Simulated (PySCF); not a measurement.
Gas-phase reaction: 2 C4H10 (n-butane) + C4H8 (1-butene) → 4 C3H7 (n-propyl)

Computed with PySCF and rigid-rotor harmonic-oscillator thermochemistry at 1 bar. 'Table' is the NASA 1993 thermochemical table (part measured, part estimated). S°(298 K) at PBE0/def2-TZVP differs from the NASA 1993 table for C4H10 (n-butane) (-9 J/mol/K), C4H8 (1-butene) (-15 J/mol/K); whether the harmonic model or the table's entry is off was not settled. † marks an energy on the PBE0/def2-TZVP geometry and frequencies. MP2 freezes the core. Open shells (unrestricted): C3H7 (n-propyl) (multiplicity 2); the rest are closed-shell singlets. B3LYP is the form with VWN-RPA correlation. No R ln 2 is added for the mirror-image form of C3H7 (n-propyl). MP2 isn't extrapolated to the basis-set limit; its ΔH°(298 K) is 673.2 kJ in def2-SVP and 681.7 kJ in def2-TZVPP. The harmonic model lacks anharmonicity and excited electronic states, which grow with temperature; levels with a mode under 35 cm⁻¹ are left out. Internal rotation in C4H10 (n-butane), C4H8 (1-butene), C3H7 (n-propyl) is treated as a harmonic vibration of one conformer, which makes the entropy rough. The table's entry may be an old estimate for C3H7 (n-propyl) (not checked at source).

ΔH° and ΔS° at 298 K: table 654 kJ, 231 J/K; B3LYP/def2-TZVP† 598 kJ, 259 J/K; M06-2X/def2-TZVP† 650 kJ, 259 J/K; MP2/def2-TZVPP† 682 kJ, 259 J/K; PBE/def2-TZVP† 619 kJ, 259 J/K.

Q: With the heat capacities included, give log10 K at 600, 800, 1200, 1800, 2500 K for each.

A: 
```
T (K)  table  B3LYP/def2-TZVP†  M06-2X/def2-TZVP†  MP2/def2-TZVPP†  PBE/def2-TZVP†
-----  -----  ----------------  -----------------  ---------------  --------------
600    -44.9             -38.2              -42.7            -45.5           -40.1
800    -30.7             -25.0              -28.4            -30.5           -26.4
1200   -16.5             -11.8              -14.1            -15.5           -12.7
1800    -7.2              -3.1               -4.6             -5.5            -3.7
2500    -2.0               1.8                0.7              0.0             1.4
```
Ten kJ in ΔG° is worth 0.87 decades in K at 600 K and 0.21 at 2500 K. Holding ΔH° and ΔS° at their 298 K values would give -1.6 (table), 1.0 (B3LYP/def2-TZVP†), 0.0 (M06-2X/def2-TZVP†) at 2500 K.
